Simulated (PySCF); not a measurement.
**H3PO (SMILES O=[PH3]) at QCISD(T)/STO-3G**

What is the energy change on altering one bond length of H3PO at QCISD(T)/STO-3G? Input form: a Python script.

Program for the calculation: PySCF 2.14.0.

## (1) The system as given

H3PO: 5 atoms, total charge 0, spin state singlet. SMILES: `O=[PH3]`. Geometry: relaxed at GFN2-xTB.

Bond lengths: O1–P2 1.453 Å, P2–H3 1.388 Å, P2–H4 1.387 Å, P2–H5 1.387 Å. Angles: O1–P2–H3 115.2°, O1–P2–H4 115.3°, O1–P2–H5 115.2°, H3–P2–H4 103.2°, H3–P2–H5 103.0°, H4–P2–H5 103.2°.

## (2) The energy at QCISD(T)/STO-3G

run.py

```python
from pyscf import gto, scf, cc

mol = gto.Mole()
mol.atom = '''
O     -2.611526    -0.620340     1.007130
P     -0.110568    -0.027684     0.042576
H      1.525122     1.067431     1.775209
H      1.254136    -2.075524    -0.859618
H     -0.057164     1.656118    -1.965296
'''
mol.basis = 'sto-3g'
mol.max_memory = 1860
mol.verbose = 3
mol.unit = 'bohr'
mol.charge = 0
mol.build()

myscf = scf.RHF(mol)
myscf.conv_tol = 1e-10
myscf.kernel()
if not myscf.converged:
    myscf = myscf.newton().run(myscf.mo_coeff, myscf.mo_occ)

mycc = cc.QCISD(myscf, frozen=6)
mycc.kernel()
e_t = mycc.qcisd_t()
e_final = mycc.e_tot + e_t
print('E = %.10f Eh' % e_final)
```

Started as:

```console
$ OMP_NUM_THREADS=1 python run.py
```

Log:

```text
converged SCF energy = -412.331460058332
E(QCISD) = -412.4434130004815  E_corr = -0.1119529421494177
QCISD(T) correction = -0.00474038957993223
E = -412.4481533901 Eh
```

It took 0.74 s on 1 thread of Arm Neoverse V2, shared host; peak memory 0.1 GiB.

## (3) The distorted shape, same level

job.py

```python
from pyscf import gto, cc

mol = gto.Mole()
mol.atom = '''
O       -2.043698      -0.485083       0.788165
P       -0.058510      -0.014650       0.022530
H        0.807060       0.564860       0.939400
H        0.663660      -1.098320      -0.454890
H       -0.030250       0.876380      -1.039990
'''
mol.max_memory = 1860
mol.basis = 'sto-3g'
mol.verbose = 4
mol.build()

hf = mol.RHF()
hf.conv_tol = 1e-10
hf.kernel()
if not hf.converged:
    hf = hf.newton().run(hf.mo_coeff, hf.mo_occ)

mycc = cc.QCISD(hf, frozen=6)
mycc.kernel()
e_t = mycc.qcisd_t()
energy = mycc.e_tot + e_t
print(f'total energy: {energy:.8f} hartree')
```

Started as:

```console
$ OMP_NUM_THREADS=1 python job.py
```

Log:

```text
PySCF version 2.14.0

[INPUT] num. atoms = 5
[INPUT] num. electrons = 26
[INPUT] charge = 0
[INPUT] spin (= nelec alpha-beta = 2S) = 0
[INPUT] symmetry False subgroup None
[INPUT] Mole.unit = angstrom
[INPUT] Symbol           X                Y                Z      unit          X                Y                Z       unit  Magmom
[INPUT]  1 O     -2.043698000000  -0.485083000000   0.788165000000 AA   -3.862029501321  -0.916674017682   1.489415990968 Bohr   0.0
[INPUT]  2 P     -0.058510000000  -0.014650000000   0.022530000000 AA   -0.110567875548  -0.027684487725   0.042575529586 Bohr   0.0
[INPUT]  3 H      0.807060000000   0.564860000000   0.939400000000 AA    1.525122366091   1.067430698722   1.775208721416 Bohr   0.0
[INPUT]  4 H      0.663660000000  -1.098320000000  -0.454890000000 AA    1.254135639829  -2.075523997132  -0.859617516803 Bohr   0.0
[INPUT]  5 H     -0.030250000000   0.876380000000  -1.039990000000 AA   -0.057164215268   1.656118181046  -1.965296272286 Bohr   0.0

nuclear repulsion = 51.2130333634365
number of shells = 11
number of NR pGTOs = 51
number of NR cGTOs = 17
basis = sto-3g
ecp = {}

******** <class 'pyscf.scf.hf.RHF'> ********
method = RHF
initial guess = minao
damping factor = 0
level_shift factor = 0
DIIS = <class 'pyscf.scf.diis.CDIIS'>
diis_start_cycle = 1
diis_space = 8
diis_damp = 0
SCF conv_tol = 1e-10
SCF conv_tol_grad = None
SCF max_cycles = 50
direct_scf = True
direct_scf_tol = 1e-13
Set gradient conv threshold to 1e-05
Initial guess from minao.
init E= -411.573532783734
  HOMO = -0.336970920089987  LUMO = -0.0585748393960618  gap/eV = 7.57554
cycle= 1 E= -411.808262522417  delta_E= -0.235  |g|= 0.815  |ddm|= 2.39
  HOMO = 0.234005933199229  LUMO = 0.330292993067323  gap/eV = 2.62010
cycle= 2 E= -411.275445906903  delta_E= 0.533  |g|= 1.75  |ddm|= 3.91
  HOMO = -0.0119810670048267  LUMO = 0.369084955359208  gap/eV = 10.36933
cycle= 3 E= -412.288474118978  delta_E= -1.01  |g|= 0.194  |ddm|=  2.8
  HOMO = -0.263444196306514  LUMO = 0.422226695834686  gap/eV = 18.65806
cycle= 4 E= -412.324242473341  delta_E= -0.0358  |g|= 0.0424  |ddm|= 0.633
  HOMO = -0.281420593443395  LUMO = 0.393687981568315  gap/eV = 18.37064
cycle= 5 E= -412.325887521168  delta_E= -0.00165  |g|= 0.00982  |ddm|= 0.141
  HOMO = -0.279742871992583  LUMO = 0.385346324908352  gap/eV = 18.09800
cycle= 6 E= -412.325962850281  delta_E= -7.53e-05  |g|= 0.0015  |ddm|= 0.0347
  HOMO = -0.280673105647236  LUMO = 0.385567096715772  gap/eV = 18.12932
cycle= 7 E= -412.325964421779  delta_E= -1.57e-06  |g|= 0.00031  |ddm|= 0.00321
  HOMO = -0.280814314223916  LUMO = 0.385546166299676  gap/eV = 18.13259
cycle= 8 E= -412.325964494238  delta_E= -7.25e-08  |g|= 3.35e-05  |ddm|= 0.000818
  HOMO = -0.280816040946854  LUMO = 0.38553156645768  gap/eV = 18.13224
cycle= 9 E= -412.325964495166  delta_E= -9.28e-10  |g|= 7.72e-06  |ddm|= 0.00013
  HOMO = -0.280815660465925  LUMO = 0.385533458758333  gap/eV = 18.13228
cycle= 10 E= -412.325964495269  delta_E= -1.03e-10  |g|= 5.61e-06  |ddm|= 2.83e-05
  HOMO = -0.280816094702378  LUMO = 0.385535155357162  gap/eV = 18.13234
cycle= 11 E= -412.325964495463  delta_E= -1.94e-10  |g|= 2.79e-06  |ddm|= 7.87e-05
  HOMO = -0.280815939042403  LUMO = 0.385533655999205  gap/eV = 18.13230
cycle= 12 E= -412.325964495504  delta_E= -4.13e-11  |g|= 2.14e-07  |ddm|= 5.16e-05
  HOMO = -0.280815801431679  LUMO = 0.385533841932497  gap/eV = 18.13230
Extra cycle  E= -412.325964495505  delta_E= -2.27e-13  |g|= 9.2e-08  |ddm|= 4.98e-07
converged SCF energy = -412.325964495505

******** <class 'pyscf.cc.qcisd.QCISD'> ********
QCISD nocc = 7, nmo = 11
frozen orbitals 6
max_cycle = 50
direct = 0
conv_tol = 1e-07
conv_tol_normt = 1e-05
diis_space = 6
diis_start_cycle = 0
diis_start_energy_diff = 1e+09
Init t2, MP2 energy = -412.38268890507  E_corr(MP2) -0.0567244095649127
Init E_corr(QCISD) = -0.0567244095649186
cycle = 1  E_corr(QCISD) = -0.0740661648344778  dE = -0.0173417553  norm(t1,t2) = 0.051641
cycle = 2  E_corr(QCISD) = -0.0807234392662289  dE = -0.00665727443  norm(t1,t2) = 0.0254022
cycle = 3  E_corr(QCISD) = -0.0861030044492428  dE = -0.00537956518  norm(t1,t2) = 0.0171406
cycle = 4  E_corr(QCISD) = -0.0875918821932804  dE = -0.00148887774  norm(t1,t2) = 0.0109291
cycle = 5  E_corr(QCISD) = -0.0882678344290497  dE = -0.000675952236  norm(t1,t2) = 0.00636295
cycle = 6  E_corr(QCISD) = -0.0883133321720298  dE = -4.5497743e-05  norm(t1,t2) = 0.00250071
cycle = 7  E_corr(QCISD) = -0.0883077842531586  dE = 5.54791887e-06  norm(t1,t2) = 0.00149481
cycle = 8  E_corr(QCISD) = -0.0882996540829208  dE = 8.13017024e-06  norm(t1,t2) = 0.000898695
cycle = 9  E_corr(QCISD) = -0.0883004575459921  dE = -8.03463071e-07  norm(t1,t2) = 0.000530546
cycle = 10  E_corr(QCISD) = -0.0882954105788237  dE = 5.04696717e-06  norm(t1,t2) = 0.000122085
cycle = 11  E_corr(QCISD) = -0.0882922958888124  dE = 3.11469001e-06  norm(t1,t2) = 5.15696e-05
cycle = 12  E_corr(QCISD) = -0.0882904664757707  dE = 1.82941304e-06  norm(t1,t2) = 2.82796e-05
cycle = 13  E_corr(QCISD) = -0.0882891425381973  dE = 1.32393757e-06  norm(t1,t2) = 1.9466e-05
cycle = 14  E_corr(QCISD) = -0.0882881631892164  dE = 9.79348981e-07  norm(t1,t2) = 1.25994e-05
cycle = 15  E_corr(QCISD) = -0.0882873083571787  dE = 8.54832038e-07  norm(t1,t2) = 7.71426e-06
cycle = 16  E_corr(QCISD) = -0.0882866513511973  dE = 6.57005981e-07  norm(t1,t2) = 4.68511e-06
cycle = 17  E_corr(QCISD) = -0.0882863324481819  dE = 3.18903015e-07  norm(t1,t2) = 2.80757e-06
cycle = 18  E_corr(QCISD) = -0.0882862004989507  dE = 1.31949231e-07  norm(t1,t2) = 1.88581e-06
cycle = 19  E_corr(QCISD) = -0.0882862248589907  dE = -2.436004e-08  norm(t1,t2) = 9.54791e-07
QCISD converged
E(QCISD) = -412.4142507203637  E_corr = -0.08828622485899068
QCISD(T) correction = -0.000619721976270352
total energy: -412.41487044 hartree
```

Wall time 0.93 s (1 thread of Arm Neoverse V2, shared host); peak memory 0.11 GiB.

## (4) Results

Level: QCISD(T)/STO-3G, 6 core orbitals frozen.

| quantity | value |
| --- | --- |
| first shape: total energy | -412.44815 Eh |
| first shape: dipole moment (Hartree–Fock density) | 3.60 D |
| first shape: HOMO energy (Hartree–Fock orbitals) | -6.70 eV |
| first shape: LUMO energy (Hartree–Fock orbitals) | 13.06 eV |
| first shape: HOMO–LUMO gap (Hartree–Fock orbitals) | 19.76 eV |
| first shape: correlation energy (6 core orbitals frozen) | -116.7 mEh |
| first shape: (T) correction | -4.74 mEh |
| first shape: T1 diagnostic | 0.023 |
| distorted shape: total energy | -412.41487 Eh |
| distorted shape: dipole moment (Hartree–Fock density) | 3.17 D |
| distorted shape: HOMO energy (Hartree–Fock orbitals) | -7.64 eV |
| distorted shape: LUMO energy (Hartree–Fock orbitals) | 10.49 eV |
| distorted shape: HOMO–LUMO gap (Hartree–Fock orbitals) | 18.13 eV |
| distorted shape: correlation energy (6 core orbitals frozen) | -88.9 mEh |
| distorted shape: (T) correction | -0.62 mEh |
| distorted shape: T1 diagnostic | 0.010 |
| energy change with the O1–P2 bond stretched from 1.453 to 2.179 Å | 0.906 eV |

With the O1–P2 bond stretched from 1.453 to 2.179 Å the energy rises by 0.91 eV (20.9 kcal/mol). The first shape isn't relaxed at this level, so the change isn't measured from a minimum. The minimal basis adds a large error of its own. The T1 diagnostic (first shape) of 0.023 is above the customary mark for such species, so a single reference may not serve. Mulliken charges (first shape) of the mean-field density run from -0.61 on O1 to +0.93 on P2. The triples (first shape) make up 4.1 % of the correlation energy. Mulliken charges (distorted shape) of the mean-field density run from -0.21 on O1 to +0.43 on P2; they depend strongly on the basis. The triples (distorted shape) make up 0.7 % of the correlation energy.
